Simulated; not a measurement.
For Ge (I4₁/amd, No. 141; start mp-78; another form than the element's usual one), PBE-D4 (PAW) gives:

```
Item                   Value
-------------------  -------
lattice parameter a  5.141 Å
c axis length        2.802 Å
```

Problem. What does r²SCAN-D4 (plane waves, PAW) give for the same quantities?

Solution. 
- lattice constant a: 5.126 Å (drops by 0.3 %)
- lattice parameter c: 2.804 Å (hardly moves)

Changes are worked out from the printed values.

Unless a cell is named, each level is at its own relaxed cell (PBE-D4 18.51, r²SCAN-D4 18.42 Å³/atom).

Caveats: the relaxation could not lower the start's symmetry, so the cell can be a saddle point above a distorted one (PBE-D4, r²SCAN-D4). The program's density-functional and Hartree–Fock values are scalar-relativistic unless marked +SOC, with PAW data made under PBE.

A start named mp-… is a Materials Project structure, which can be a computed phase never made.
